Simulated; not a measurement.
**One elementary step**

Start structure (BH₂ClO, closed shell), relaxed at PBE0-D4/def2-TZVP:

B1  (-0.080, 0.265, -0.310)
Cl2  (0.946, 1.282, 0.707)
O3  (-0.375, -0.992, 0.046)
H4  (0.020, -1.264, 0.881)
H5  (-0.512, 0.709, -1.324)
(Å)

The step: BH₂ClO ([OH][BH][Cl]) → BHO ([BH][O]) + HCl; bonds formed: Cl2–H4; bonds broken: B1–Cl2, O3–H4. Program: an electronic-structure code. Basis: def2-TZVPP and def2-QZVPP. Cores are frozen in the correlated methods. Extrapolation: Hartree–Fock as exp(−7.88 √X), correlation as X^−2.97. Energies below are by CCSD(T) at an estimated basis limit (MP2 extrapolated from triple and quadruple zeta, plus CCSD(T) − MP2 in triple zeta).

Q: What are the electronic barrier and the energy of the step, from the start structure to the end structure? (An estimate is asked for; the value comes from the calculation.)

A: By the calculation: Barrier 2.224 eV; step energy 1.266 eV (uphill); reverse barrier, their difference, 0.958 eV. Barrier and step energy count from the start structure, the reverse barrier from the end structure.

The saddle point: One imaginary mode of 1210i cm⁻¹.
```csv
pair,start (Å),saddle (Å),end (Å)
Cl2–H4,2.71,1.49,1.29
B1–Cl2,1.77,2.28,4.41
O3–H4,0.96,1.35,1.92
```

Zero-point energy (harmonic, PBE0-D4): ZPE is 0.788 eV at the start and 0.579 eV at the saddle, so the barrier goes from 2.224 to 2.015 eV.

First-order rate constant out of the start structure at 898 K by transition-state theory, with harmonic vibrational free energies alone and no tunnelling: ΔA‡ = 2.004 eV, so k = (kB T/h) exp(−ΔA‡/kB T) ≈ 10^2 s⁻¹ (an order of magnitude at best: rotation, the number of equivalent paths and anharmonicity are left out).

The T1 diagnostic stays at or below 0.018.

Labels in which every atom is bracketed show which atoms are joined, not bond orders.

For scale, one of the runs: CCSD(T)/def2-TZVPP, 132 basis functions, launched by `dft run in.yaml --threads 2 --pin off --events-out ev --progress --plain --max-ram 4352MiB`. Time: 8.5 s of wall clock on 2 CPU threads of an Arm Neoverse V1; the host was shared. Peak host memory: 0.66 GiB.
